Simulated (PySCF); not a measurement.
# S2O (Disulfur monoxide): levels of theory compared

Wanted: a comparison of 6 runs (B3LYP/6-31G*, B2PLYP/def2-TZVP, CAM-B3LYP/def2-TZVP, SVWN5/def2-TZVP, wB97M-V/def2-TZVP, SCS-MP2/def2-TZVP) of S2O (Disulfur monoxide). The job is set up through a Python script.

Program for the calculation: PySCF 2.14.0.

1 further run of the same task is left out (set aside as unsound or not needed). Runs told in other sessions of the task aren't counted.

## Step 1: The system as given

S2O: 3 atoms, total charge 0, spin state singlet. SMILES: `O=S=S`. The coordinates come from a GFN2-xTB relaxation.

Bond lengths: O1–S2 1.448 Å, S2–S3 1.909 Å. Angles: O1–S2–S3 114.6°.

## Step 2: The energy at B3LYP/6-31G(d) (spherical functions) (run 1)

The input, calc.py:

```python
from pyscf import gto, dft

molecule = gto.M(
    atom=[
    ('O', (0.431370, 1.195520, 0.483120)),
    ('S', (0.559470, -0.210460, 0.159300)),
    ('S', (-0.990830, -0.985060, -0.642420)),
],
    verbose=3,
    max_memory=1860,
    basis='6-31g*',
)

myscf = dft.RKS(molecule)
myscf.xc = 'b3lyp'
myscf.grids.level = 5
myscf.conv_tol = 1e-10
myscf.kernel()
if not myscf.converged:
    myscf = myscf.newton().run(myscf.mo_coeff, myscf.mo_occ)

e_tot = myscf.e_tot
print('E(%s) = %.9f' % ('B3LYP', e_tot))
```

Run with:

```sh
$ OMP_NUM_THREADS=1 python calc.py
```

Standard output:

```text
converged SCF energy = -871.545841661026
E(B3LYP) = -871.545841661
```

It took 5.1 s on 1 thread of Arm Neoverse V2, shared host; peak memory 0.28 GiB.

## Step 3: A single-point energy at B2PLYP/def2-TZVP (run 2)

The input, input.py:

```python
from pyscf import gto, dft, mp

system = gto.M(
    atom='O 0.431370 1.195520 0.483120; S 0.559470 -0.210460 0.159300; S -0.990830 -0.985060 -0.642420',
    charge=0,
    basis='def2-tzvp',
    spin=0,
    max_memory=1860,
    verbose=4,
)

mf = dft.RKS(system)
mf.xc = '0.53*HF + 0.47*B88, 0.73*LYP'
mf.grids.level = 5
mf.conv_tol = 1e-10
mf.kernel()
if not mf.converged:
    mf = mf.newton().run(mf.mo_coeff, mf.mo_occ)

pt = mp.MP2(mf, frozen=11).run()
e_tot = mf.e_tot + 0.27 * pt.e_corr
print('PT2 part  %.8f' % (0.27 * pt.e_corr))
print('Final energy', e_tot)
```

Run with:

```sh
$ OMP_NUM_THREADS=1 python input.py
```

Standard output:

```text
PySCF version 2.14.0

[INPUT] num. atoms = 3
[INPUT] num. electrons = 40
[INPUT] charge = 0
[INPUT] spin (= nelec alpha-beta = 2S) = 0
[INPUT] symmetry False subgroup None
[INPUT] Mole.unit = angstrom
[INPUT] Symbol           X                Y                Z      unit          X                Y                Z       unit  Magmom
[INPUT]  1 O      0.431370000000   1.195520000000   0.483120000000 AA    0.815171158354   2.259205376440   0.912964485300 Bohr   0.0
[INPUT]  2 S      0.559470000000  -0.210460000000   0.159300000000 AA    1.057245074910  -0.397711760176   0.301033371643 Bohr   0.0
[INPUT]  3 S     -0.990830000000  -0.985060000000  -0.642420000000 AA   -1.872397336003  -1.861493616264  -1.213997856943 Bohr   0.0

nuclear repulsion = 141.589658092164
number of shells = 37
number of NR pGTOs = 172
number of NR cGTOs = 105
basis = def2-tzvp
ecp = {}

[... 59 lines left out ...]
converged SCF energy = -871.148520171726
[... 1 line left out ...]
******** <class 'pyscf.mp.mp2.RMP2'> ********
nocc = 9, nmo = 94
frozen orbitals 11
E(RMP2) = -871.895751708767  E_corr = -0.747231537041007
E(SCS-RMP2) = -871.870902704392  E_corr = -0.722382532665764
E_corr(same-spin) = -0.201109975134745
E_corr(oppo-spin) = -0.546121561906263
PT2 part  -0.20175252
Final energy -871.3502726867271
```

Run time: 12 s. Hardware: 1 thread of Arm Neoverse V2, shared host; peak memory 0.53 GiB.

Runs 3 to 5 aren't shown in full; the table further down has their settings and results.

## Step 4: The energy at SCS-MP2/def2-TZVP (run 6)

The input, run.py:

```python
from pyscf import gto, mp

mol = gto.M(
    atom='''
O        0.431370       1.195520       0.483120
S        0.559470      -0.210460       0.159300
S       -0.990830      -0.985060      -0.642420
''',
    verbose=3,
    max_memory=1860,
    basis='def2-tzvp',
)

myscf = mol.RHF()
myscf.conv_tol = 1e-10
myscf.kernel()
if not myscf.converged:
    myscf = myscf.newton().run(myscf.mo_coeff, myscf.mo_occ)

pt = mp.MP2(myscf, frozen=11).run()
energy = myscf.e_tot + 1.2 * pt.e_corr_os + pt.e_corr_ss / 3
print(f'total energy: {energy:.8f} hartree')
```

Run with:

```sh
$ OMP_NUM_THREADS=1 python run.py
```

Standard output:

```text
converged SCF energy = -869.930569130025
E(RMP2) = -870.520810517869  E_corr = -0.590241387843976
E(SCS-RMP2) = -870.503714675709  E_corr = -0.573145545683807
total energy: -870.50371468 hartree
```

Wall time 2.5 s (1 thread of Arm Neoverse V2, shared host); peak memory 0.27 GiB.

## Step 5: Overview of the runs

```tsv
run	level	frozen core orbitals	nlc grid	energy (Eh)	dipole moment (D) of the reference	HOMO energy (eV)	LUMO energy (eV)	wall time
1	B3LYP/6-31G* (spherical functions)	–	–	-871.545842	1.56	-7.70	-4.13	5.1 s
2	B2PLYP/def2-TZVP	11	–	-871.350273	1.69	-9.13	-2.80	12 s
3	CAM-B3LYP/def2-TZVP	–	–	-871.636556	1.60	-9.41	-2.91	20 s
4	SVWN5/def2-TZVP	–	–	-868.414359	1.39	-6.99	-4.92	7.8 s
5	wB97M-V/def2-TZVP	–	1	-871.584078	1.58	-10.23	-1.83	50 s
6	SCS-MP2/def2-TZVP	11	–	-870.503715	1.87	-10.97	-0.72	2.5 s
```

## Step 6: Summary of results

```
                                           quantity          value
                                run 6: total energy  -870.50371 Eh
        run 6: dipole moment (Hartree–Fock density)         1.87 D
         run 6: HOMO energy (Hartree–Fock orbitals)      -10.97 eV
         run 6: LUMO energy (Hartree–Fock orbitals)       -0.72 eV
       run 6: HOMO–LUMO gap (Hartree–Fock orbitals)       10.25 eV
run 6: correlation energy (11 core orbitals frozen)     -573.1 mEh
```

Over runs 1, 2, 3, 4, 5 the dipole moment (its size) runs from 1.39 D (SVWN5/def2-TZVP) to 1.69 D (B2PLYP/def2-TZVP). A double hybrid's value is that of its SCF part. Over runs 1, 2, 3, 4, 5 the HOMO–LUMO gap runs from 2.07 eV (SVWN5/def2-TZVP) to 8.40 eV (wB97M-V/def2-TZVP). Totals of different functionals can't be ranked against each other. All runs together took 97 s, the longest 50 s.
